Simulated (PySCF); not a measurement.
# CF3 (SMILES F[C](F)F) at 6 levels

Wanted: a comparison of 6 runs (U-wB97M-V/def2-SVPD, U-wB97X/def2-SVPD, UCAM-B3LYP/def2-SVPD, UM06-L/def2-SVPD, UTPSS/def2-SVPD, UCCSD(T)/def2-SVPD) of CF3. Input form: a Python script.

The results are computed with PySCF 2.14.0.

## Step 1: The molecule

CF3: 4 atoms, total charge 0, spin state doublet. As SMILES, `F[C](F)F`. The coordinates come from a PBE0-D4/def2-TZVP relaxation.

Bond lengths: F1–C2 1.313 Å, C2–F3 1.313 Å, C2–F4 1.313 Å. Angles: F1–C2–F3 111.4°, F1–C2–F4 111.4°, F3–C2–F4 111.4°.

## Step 2: A single-point energy at U-wB97M-V/def2-SVPD (run 1)

The input, input.py:

```python
# F[C](F)F
from pyscf import gto, dft

system = gto.Mole()
system.atom = '''
F     -2.319639     0.047054     0.501533
C     -0.074644    -0.112439    -0.541784
F      1.245141    -1.974575     0.429535
F      1.149142     2.039959    -0.389095
'''
system.charge = 0
system.verbose = 4
system.basis = 'def2-svpd'
system.unit = 'bohr'
system.max_memory = 1860
system.spin = 1
system.build()

mf = dft.UKS(system)
mf.xc = 'wb97m-v'
mf.conv_tol = 1e-10
mf.grids.level = 5
mf.nlcgrids.level = 1
mf.kernel()
if not mf.converged:
    mf = mf.newton().run(mf.mo_coeff, mf.mo_occ)

etot = mf.e_tot
print('E(%s) = %.9f' % ('WB97M-V', etot))
```

Started as:

```bash
$ OMP_NUM_THREADS=1 python input.py
```

The program printed:

```text
PySCF version 2.14.0

[... 63 lines left out ...]
WARN: HOMO -0.126680710143646 >= LUMO -0.126680710143648
[... 46 lines left out ...]
converged SCF energy = -337.24298747562  <S^2> = 0.75151373  2S+1 = 2.0015132
E(WB97M-V) = -337.242987476
```

It took 65 s on 1 thread of Arm Neoverse V2, shared host; peak memory 0.5 GiB.

## Step 3: The energy at U-wB97X/def2-SVPD (run 2)

The input, job.py:

```python
from pyscf import gto, dft

mol = gto.Mole()
mol.atom = '''
F     -1.227500     0.024900     0.265400
C     -0.039500    -0.059500    -0.286700
F      0.658900    -1.044900     0.227300
F      0.608100     1.079500    -0.205900
'''
mol.spin = 1
mol.verbose = 3
mol.charge = 0
mol.basis = 'def2-svpd'
mol.max_memory = 1860
mol.build()

mf = dft.UKS(mol, xc='wb97x')
mf.grids.level = 5
mf.conv_tol = 1e-10
mf.kernel()
if not mf.converged:
    mf = mf.newton().run(mf.mo_coeff, mf.mo_occ)

e_tot = mf.e_tot
print('E(%s) = %.9f' % ('WB97X', e_tot))
```

Started as:

```bash
$ OMP_NUM_THREADS=1 python job.py
```

The program printed:

```text
WARN: HOMO -0.13209894295756 >= LUMO -0.132098942957561

converged SCF energy = -337.252858637959  <S^2> = 0.75210012  2S+1 = 2.002099
E(WB97X) = -337.252858638
```

Run time: 24 s. Hardware: 1 thread of Arm Neoverse V2, shared host; peak memory 0.45 GiB.

## Step 4: The energy at UCAM-B3LYP/def2-SVPD (run 3)

The input, input.py:

```python
from pyscf import gto, dft

mol = gto.Mole()
mol.atom = '''
F       -1.227500       0.024900       0.265400
C       -0.039500      -0.059500      -0.286700
F        0.658900      -1.044900       0.227300
F        0.608100       1.079500      -0.205900
'''
mol.basis = 'def2-svpd'
mol.spin = 1
mol.max_memory = 1860
mol.verbose = 3
mol.build()

mf = dft.UKS(mol)
mf.xc = 'cam-b3lyp'
mf.grids.level = 5
mf.conv_tol = 1e-10
mf.kernel()
if not mf.converged:
    mf = mf.newton().run(mf.mo_coeff, mf.mo_occ)

etot = mf.e_tot
print('E = %.10f Eh' % etot)
```

Started as:

```bash
$ OMP_NUM_THREADS=1 python input.py
```

The program printed:

```text
converged SCF energy = -337.247340384363  <S^2> = 0.75167358  2S+1 = 2.0016729
E = -337.2473403844 Eh
```

Wall time 23 s (1 thread of Arm Neoverse V2, shared host); peak memory 0.45 GiB.

Runs 4 to 5 aren't shown in full; the table further down has their settings and results.

## Step 5: The energy at UCCSD(T)/def2-SVPD (run 6)

The input, input.py:

```python
# F[C](F)F
from pyscf import gto, scf, cc

mol = gto.M(
    atom='F -1.227500 0.024900 0.265400; C -0.039500 -0.059500 -0.286700; F 0.658900 -1.044900 0.227300; F 0.608100 1.079500 -0.205900',
    max_memory=1860,
    basis='def2-svpd',
    verbose=4,
    spin=1,
    charge=0,
)

myscf = scf.UHF(mol)
myscf.conv_tol = 1e-10
myscf.kernel()
if not myscf.converged:
    myscf = myscf.newton().run(myscf.mo_coeff, myscf.mo_occ)

mycc = cc.CCSD(myscf, frozen=4)
mycc.kernel()
e_t = mycc.ccsd_t()
e_tot = mycc.e_tot + e_t
print(f'total energy: {e_tot:.8f} hartree')
```

Started as:

```bash
$ OMP_NUM_THREADS=1 python input.py
```

The program printed:

```text
PySCF version 2.14.0

[... 88 lines left out ...]
converged SCF energy = -335.880237810145  <S^2> = 0.75399139  2S+1 = 2.0039874
[... 12 lines left out ...]
Init t2, MP2 energy = -0.685828511281076
[... 14 lines left out ...]
UCCSD converged
[... 2 lines left out ...]
total energy: -336.59388731 hartree
```

Wall time 3.7 min (1 thread of Arm Neoverse V2, shared host); peak memory 2.3 GiB.

## Step 6: All runs side by side

```tsv
run	level	nlc grid	integration grid	energy (Eh)	dipole moment (D) of the reference	HOMO energy (eV)	LUMO energy (eV)	wall time
1	U-wB97M-V/def2-SVPD	1	5	-337.242987	0.31	-10.21	-0.71	65 s
2	U-wB97X/def2-SVPD	–	5	-337.252859	0.33	-10.52	-0.50	24 s
3	UCAM-B3LYP/def2-SVPD	–	5	-337.247340	0.35	-9.61	-1.65	23 s
4	UM06-L/def2-SVPD	–	5	-337.277528	0.31	-6.48	-3.30	43 s
5	UTPSS/def2-SVPD	–	5	-337.356500	0.25	-6.45	-3.57	44 s
6	UCCSD(T)/def2-SVPD	–	–	-336.593887	0.65	-13.23	1.63	3.7 min
```

## Step 7: Summary of results

```
                                                         quantity          value
                                              run 6: total energy  -336.59389 Eh
                      run 6: dipole moment (Hartree–Fock density)         0.65 D
run 6: HOMO energy (Hartree–Fock orbitals) (highest over α and β)      -13.23 eV
 run 6: LUMO energy (Hartree–Fock orbitals) (lowest over α and β)        1.63 eV
               run 6: correlation energy (4 core orbitals frozen)     -713.6 mEh
                                            run 6: (T) correction     -16.97 mEh
                         run 6: ⟨S²⟩ of the reference determinant          0.754
                                             run 6: T1 diagnostic          0.016
```

**Reading.** Over runs 1, 2, 3, 4, 5 the dipole moment (its size) runs from 0.25 D (UTPSS/def2-SVPD) to 0.35 D (UCAM-B3LYP/def2-SVPD). Totals of different functionals can't be ranked against each other. All runs together took 7 min, the longest 3.7 min.
